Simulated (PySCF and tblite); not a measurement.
Values are calculated unless marked as measured or tabulated.
**Pyramidal inversion: stationary points, barriers and rates**

System: trimethylhydrazine, C₃H₁₀N₂, numbered as in [CH3:1][NH:2][N:3]([CH3:4])[CH3:5].

Motion: pyramidal inversion at N3. Geometries: PBE0-D3(BJ)/def2-SVP; energies: PBE0/pcSseg-1 + D3(BJ); zero-point and thermal terms from GFN2-xTB harmonic modes (soft modes blended into free rotors). Rate constants are transition-state-theory values, counting equivalent paths, without tunnelling. Programs: tblite and PySCF.

| point | symmetry | E(GFN2) kcal/mol | E(DFT) kcal/mol | ZPE change kcal/mol | lowest mode cm⁻¹ | dipole D |
| --- | --- | --- | --- | --- | --- | --- |
| start | C1 | 0.0 | 0.0 | 0.00 | 104 | 1.25 |
| saddle | C1 | 6.2 | 7.2 | -0.93 | 288i | 0.99 |
| end | C1 | 0.6 | 2.2 | 0.20 | 126 | 1.24 |

```
Electronic barrier                                      : 7.2 kcal/mol
Barrier with zero-point energy                          : 6.3 kcal/mol
ΔH‡ (298 K)                                             : 6.2 kcal/mol
ΔS‡ (298 K, symmetry apart)                             : 0.5 cal/(mol K)
Paths                                                   : 1 equivalent path
End point                                               : a different minimum
Mean lifetime of the start against this motion at 298 K : 4.7 ns
Cost                                                    : 3.3 min on 1 thread of Arm Neoverse V2, on a host shared with other jobs (rough), peak memory 0.67 GiB, launched as `OMP_NUM_THREADS=1 python ens_run.py task.json out`
```

```json
{"T/K": "150", "ΔG‡ kcal/mol": "6.2", "k s⁻¹": "3260", "ΔG kcal/mol": "2.5", "k back s⁻¹": "1.2×10⁷"}
{"T/K": "200", "ΔG‡ kcal/mol": "6.1", "k s⁻¹": "8.4×10⁵", "ΔG kcal/mol": "2.5", "k back s⁻¹": "4.4×10⁸"}
{"T/K": "250", "ΔG‡ kcal/mol": "6.1", "k s⁻¹": "2.4×10⁷", "ΔG kcal/mol": "2.5", "k back s⁻¹": "3.8×10⁹"}
{"T/K": "298", "ΔG‡ kcal/mol": "6.1", "k s⁻¹": "2.1×10⁸", "ΔG kcal/mol": "2.5", "k back s⁻¹": "1.6×10¹⁰"}
{"T/K": "350", "ΔG‡ kcal/mol": "6.1", "k s⁻¹": "1.1×10⁹", "ΔG kcal/mol": "2.6", "k back s⁻¹": "4.6×10¹⁰"}
{"T/K": "400", "ΔG‡ kcal/mol": "6.1", "k s⁻¹": "3.8×10⁹", "ΔG kcal/mol": "2.6", "k back s⁻¹": "1×10¹¹"}
{"T/K": "500", "ΔG‡ kcal/mol": "6.2", "k s⁻¹": "2×10¹⁰", "ΔG kcal/mol": "2.6", "k back s⁻¹": "3×10¹¹"}
```

ΔG and ΔG‡ leave out symmetry numbers and mirror images; rates count paths: 1 out, 1 back.
